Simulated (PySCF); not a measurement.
# CH3NO (formamide): levels of theory compared

Aim: a comparison of 6 runs (HF/STO-3G, B3LYP/6-31G*, CAM-B3LYP/def2-TZVP, M06-2X/def2-TZVP, PBE/def2-TZVP, revPBE/def2-TZVP) of CH3NO (formamide). The job is set up through a Python script.

The calculation is run with PySCF 2.14.0.

3 further runs of the same task are left out: 3 set aside as unsound or not needed.

## 1. The structure to begin with

The species is CH3NO (6 atoms), meant as a singlet with charge 0. SMILES: `NC=O`. The shape is that of a PBE0-D4/def2-TZVP optimisation. This is one conformer, not always the lowest.

Bond lengths: N1–C2 1.351 Å, C2–O3 1.206 Å, N1–H4 1.006 Å, N1–H5 1.003 Å, C2–H6 1.107 Å. Angles: N1–C2–O3 125.0°, N1–C2–H6 112.3°, O3–C2–H6 122.7°, C2–N1–H4 119.3°, C2–N1–H5 121.3°, H4–N1–H5 119.4°.

## 2. A single-point energy at HF/STO-3G (run 1)

The input, mol.xyz:

```xyz
6

N      0.135720    -0.591040    -0.333010
C     -0.134250     0.561630     0.317700
O     -1.227890     0.902670     0.694540
H     -0.614220    -1.231790    -0.531520
H      1.068760    -0.819560    -0.622490
H      0.771890     1.178090     0.474790
```

The input, calc.py:

```python
from pyscf import gto, scf

mol = gto.M(
    atom='mol.xyz',
    basis='sto-3g',
    max_memory=1860,
    verbose=3,
)

mf = scf.RHF(mol)
mf.conv_tol = 1e-10
mf.kernel()
if not mf.converged:
    mf = mf.newton().run(mf.mo_coeff, mf.mo_occ)

energy = mf.e_tot
print(f'total energy: {energy:.8f} hartree')
```

Started as:

```sh
OMP_NUM_THREADS=1 python calc.py
```

Standard output:

```text
converged SCF energy = -166.684602641406
total energy: -166.68460264 hartree
```

Run time: 0.8 s. Hardware: 1 thread of Arm Neoverse N1, shared host; peak memory 0.1 GiB.

## 3. A single-point energy at B3LYP/6-31G(d) (spherical functions) (run 2)

The input, job.py:

```python
from pyscf import gto, dft

system = gto.M(
    atom='''
N        0.135720      -0.591040      -0.333010
C       -0.134250       0.561630       0.317700
O       -1.227890       0.902670       0.694540
H       -0.614220      -1.231790      -0.531520
H        1.068760      -0.819560      -0.622490
H        0.771890       1.178090       0.474790
''',
    basis='6-31g*',
    max_memory=1860,
    verbose=3,
)

mf = dft.RKS(system)
mf.xc = 'b3lyp'
mf.conv_tol = 1e-10
mf.grids.level = 5
mf.kernel()
if not mf.converged:
    mf = mf.newton().run(mf.mo_coeff, mf.mo_occ)

e_tot = mf.e_tot
print('E = %.10f Eh' % e_tot)
```

Started as:

```sh
OMP_NUM_THREADS=1 python job.py
```

Standard output:

```text
converged SCF energy = -169.885040944271
E = -169.8850409443 Eh
```

Run time: 9.3 s. Hardware: 1 thread of Arm Neoverse N1, shared host; peak memory 0.27 GiB.

Runs 3 to 5 aren't shown in full; the table further down has their settings and results.

## 4. The energy at revPBE/def2-TZVP (run 6)

The input, input.xyz:

```xyz
6

N      0.135720    -0.591040    -0.333010
C     -0.134250     0.561630     0.317700
O     -1.227890     0.902670     0.694540
H     -0.614220    -1.231790    -0.531520
H      1.068760    -0.819560    -0.622490
H      0.771890     1.178090     0.474790
```

The input, run.py:

```python
# NC=O
from pyscf import gto, dft

mol = gto.M(
    atom='input.xyz',
    verbose=3,
    max_memory=1860,
    basis='def2-tzvp',
)

mf = dft.RKS(mol)
mf.xc = 'revpbe'
mf.conv_tol = 1e-10
mf.grids.level = 5
mf.kernel()
if not mf.converged:
    mf = mf.newton().run(mf.mo_coeff, mf.mo_occ)

e_tot = mf.e_tot
print(f'total energy: {e_tot:.8f} hartree')
```

Started as:

```sh
OMP_NUM_THREADS=1 python run.py
```

Standard output:

```text
converged SCF energy = -169.921134064387
total energy: -169.92113406 hartree
```

Run time: 26 s. Hardware: 1 thread of Arm Neoverse N1, shared host; peak memory 0.57 GiB.

## 5. All runs side by side

```csv
run,level,integration grid,energy (Eh),dipole moment (D),HOMO energy (eV),LUMO energy (eV),wall time
1,HF/STO-3G,–,-166.684603,2.80,-8.41,9.31,0.8 s
2,B3LYP/6-31G* (spherical functions),5,-169.885041,3.81,-6.90,0.94,9.3 s
3,CAM-B3LYP/def2-TZVP,5,-169.899520,4.03,-9.09,1.68,42 s
4,M06-2X/def2-TZVP,5,-169.893456,4.02,-9.31,1.53,56 s
5,PBE/def2-TZVP,5,-169.776836,3.83,-5.94,-0.54,26 s
6,revPBE/def2-TZVP,5,-169.921134,3.81,-5.88,-0.43,26 s
```

## 6. Summary of results

| quantity | value |
| --- | --- |
| run 6: total energy | -169.92113 Eh |
| run 6: dipole moment | 3.81 D |
| run 6: HOMO energy | -5.88 eV |
| run 6: LUMO energy | -0.43 eV |
| run 6: HOMO–LUMO gap | 5.44 eV |

In words: The dipole moment (its size) runs from 2.80 D (HF/STO-3G) to 4.03 D (CAM-B3LYP/def2-TZVP). The two ends differ in method and basis. The HOMO–LUMO gap runs from 5.40 eV (PBE/def2-TZVP) to 17.72 eV (HF/STO-3G). Totals of different functionals can't be ranked against each other. In run 1 the basis is minimal, so the values are rough. All runs together took 2.7 min, the longest 56 s.
